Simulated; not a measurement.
**Lattice constants (Å) in related cells**

A. NaF (rock salt, Fm-3m)
B. NaCl (rock salt, Fm-3m)

Plane-wave PAW calculations with the program, its PAW set soft_1. Each column's cells are at rest at that level. The structures are the rest points that the relaxations reached, not proven lowest. Distinct lengths of the conventional cell; for sheets those of the run's cell.

| system | PBE | r2SCAN (own geometry) |
|---|---|---|
| A | 4.700 | 4.596 |
| B | 5.695 | 5.605 |

With PBE the first length of B exceeds that of A by 0.995 Å. With r2SCAN (own geometry) the first length of B exceeds that of A by 1.009 Å.
